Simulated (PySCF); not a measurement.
Ranking problems on computed properties.

Species are written as SMILES; each is one conformer at its optimised geometry, gas phase (atoms past krypton carry core potentials, spin–orbit coupling is left out); the electronic structure was computed with PySCF and density fitting.

Dipoles, sizes and rotational constants follow the conformer. The torsions of the flexible species, by atom-mapped SMILES:
- `[CH3:1][C:2]([CH3:3])([CH3:4])[P@:5]([CH3:6])([PH2:7])=[S:8]`: C1–C2–P5–C6 168°, H–P7–P5–C2 176°, H–P7–P5–C2 -91°
- `[CH2:1]=[C:2]([F:3])/[CH:4]=[CH:5]/[F:6]`: C1–C2–C4–C5 180°
- `[CH3:1][CH2:2][P+:3]([CH2:4][CH3:5])([CH2:6][CH3:7])[Al-:8]([CH3:9])([CH3:10])[CH3:11]`: C1–C2–P3–C4 -176°, C2–P3–C4–C5 -68°, C2–P3–C6–C7 -176°, C2–P3–Al8–C9 -85°
- `[CH3:1][Si@@H:2]([GeH3:3])[c:4]1[cH:5][cH:6][cH:7][s:8]1`: C1–Si2–C4–C5 -125°

Question: Rank by vertical ionisation energy, highest first (ΔSCF CAM-B3LYP/def2-SVPD at PBE0-D3(BJ)/def2-SVP geometries).
A. `C(F)(=C)/C=C/F` (C4H4F2)
B. `B=S` (BHS)
C. `[H][Bi]([H])[Cl]` (BiClH2)
D. `C[C@@]1(F)C=C1F` (C4H4F2)
E. `CC(C)(C)[P@](C)(P)=S` (C5H14P2S)

Answer: B (11.18 eV), D (10.77 eV), C (10.18 eV), A (9.19 eV), E (8.01 eV).

Question: Rank by HOMO energy, highest first (CAM-B3LYP/def2-SVPD at PBE0-D3(BJ)/def2-SVP geometries).
A. `CC[P+](CC)(CC)[Al-]([CH3])([CH3])[CH3]` (C9H24AlP)
B. `CC(C)(C)[P@](C)(P)=S` (C5H14P2S)
C. `C[C@@]1(F)C=C1F` (C4H4F2)
D. `C=C(F)/C=C/F` (C4H4F2)
E. `CN(C)[As](C)C` (C4H12AsN)
F. `B=S` (BHS)
G. `[BiH2][Cl]` (BiClH2)

Answer: E (-6.99 eV), B (-7.39 eV), A (-8.10 eV), D (-8.28 eV), G (-9.12 eV), C (-9.72 eV), F (-9.85 eV).

Question: Rank by lowest triplet excitation (Tamm–Dancoff), highest first (TDA CAM-B3LYP/def2-SVPD at PBE0-D3(BJ)/def2-SVP geometries).
A. `C=C(F)/C=C/F`
B. `[Cl][BiH2]`
C. `CC[P+](CC)(CC)[Al-]([CH3])([CH3])[CH3]`
D. `CC(C)(C)[P@](C)(P)=S`
E. `[H][Sn]([CH3])([CH3])[O]C(C)=O`
F. `C[C@@]1(F)C=C1F`
G. `CN(C)[As](C)C`

Answer: C (6.16 eV), E (5.61 eV), F (4.97 eV), G (4.37 eV), D (4.21 eV), B (3.91 eV), A (3.19 eV).

Question: Rank by electronic spatial extent ⟨r²⟩ about the centre of nuclear charge, highest first (CAM-B3LYP/def2-SVPD at PBE0-D3(BJ)/def2-SVP geometries).
A. `CC(C)(C)[P@](C)(P)=S` (C5H14P2S)
B. `CC[P+](CC)(CC)[Al-]([CH3])([CH3])[CH3]` (C9H24AlP)
C. `B=S` (BHS)
D. `C[C@@]1(F)C=C1F` (C4H4F2)

Answer: B (2745 bohr²), A (1650 bohr²), D (532 bohr²), C (97 bohr²).

Q: By how much do the two ends of that ranking differ?

A: By 2648 bohr², between `CC[P+](CC)(CC)[Al-]([CH3])([CH3])[CH3]` and `B=S` (hydrogen boron sulfide).

Question: Rank by smallest rotational constant, highest first (PBE0-D3(BJ)/def2-SVP).
A. `CC(C)(C)[P@](C)(P)=S` (C5H14P2S)
B. `C[Si@@H]([GeH3])c1cccs1` (C5H10GeSSi)
C. `[CH3][Zr]([CH3])([CH3])[CH3]` (C4H12Zr)
D. `C=C(F)/C=C/F` (C4H4F2)
E. `B=S` (BHS)
F. `[Cl][BiH2]` (BiClH2)

Answer: E (18.936 GHz), F (2.697 GHz), C (2.284 GHz), D (1.603 GHz), A (0.875 GHz), B (0.424 GHz).

Q: Give the two extremes of that set in cm⁻¹.

A: `C[Si@@H]([GeH3])c1cccs1`: 0.0142 cm⁻¹; `B=S` (hydrogen boron sulfide): 0.6316 cm⁻¹.

Question: Rank by lowest singlet excitation, highest first (TDDFT CAM-B3LYP/def2-SVPD at PBE0-D3(BJ)/def2-SVP geometries).
A. `B=S` (BHS)
B. `CC(=O)[O][SnH]([CH3])[CH3]` (C4H10O2Sn)
C. `[C@]1(F)(C)C(F)=C1` (C4H4F2)
D. `[H][Bi]([H])[Cl]` (BiClH2)
E. `C(/C=C/F)(F)=C` (C4H4F2)
F. `[P+](CC)(CC)(CC)[Al-]([CH3])([CH3])[CH3]` (C9H24AlP)
G. `C[Si@@H]([GeH3])c1cccs1` (C5H10GeSSi)
H. `CN(C)[As](C)C` (C4H12AsN)

Answer: C (6.98 eV), F (6.51 eV), B (6.06 eV), E (5.90 eV), G (5.50 eV), H (5.30 eV), A (5.16 eV), D (4.54 eV).

Q: By how much do the two ends of that ranking differ?

A: By 2.44 eV, between `C[C@@]1(F)C=C1F` and `[H][Bi]([H])[Cl]`.

Wall-clock times: PBE0-D3(BJ)/def2-SVP geometry optimisation (6 runs, 3 to 22 atoms), 2.3 s to 9.6 min each; TDDFT CAM-B3LYP/def2-SVPD (9 runs, 3 to 35 atoms), 5.5 s to 7.4 min each. They ran on one thread of various Arm Neoverse and Intel Xeon processors (where recorded). This isn't a like-for-like benchmark. Some hosts were shared with other jobs, which can slow a run.
